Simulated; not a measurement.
A made-up structure of C₃H₅N, closed shell:

```
9
angstrom
N -0.1890 1.2613 -0.6579
C 0.4748 0.0536 -0.2393
C -0.2509 -1.1666 0.2301
C 0.3143 -0.4415 1.1453
H -0.2911 1.2890 -1.6653
H -1.1154 1.3157 -0.2517
H 0.1550 -2.1450 0.2703
H -0.8741 -2.0122 -0.0158
H 0.4920 -0.2521 2.1924
```

It is relaxed with PBE-D4/def2-SVP and then PBE0-D4/def2-TZVP. Atoms count as bonded within 1.22 times the sum of their covalent radii (H–H: 0.88 Å). The end point is not checked to be a true minimum.

Q: Does its bonding change? (A judgement: the text doesn't fix the answer.)

A: The calculation gives: No: no bond forms or breaks.

Where it ends: The first stage lowers the energy by 5.20 eV in 13 steps. It ends as C₃H₅N (NC1=CC1):
N1  (-0.216, 1.067, -0.776)
C2  (-0.116, 0.055, 0.113)
C3  (-0.086, -1.423, 0.187)
C4  (0.114, -0.419, 1.296)
H5  (-0.705, 0.868, -1.632)
H6  (-0.371, 1.991, -0.408)
H7  (0.770, -1.965, -0.224)
H8  (-1.023, -1.983, 0.117)
H9  (0.349, -0.289, 2.335)
(Å)

For scale, one of the runs: PBE0-D4/def2-TZVP relaxation, 154 basis functions, launched by `dft run in.yaml --threads 2 --pin off --events-out ev --progress --plain --max-ram 4352MiB`. The run took about 13 s on 2 CPU threads of an Arm Neoverse V2 (shared host).
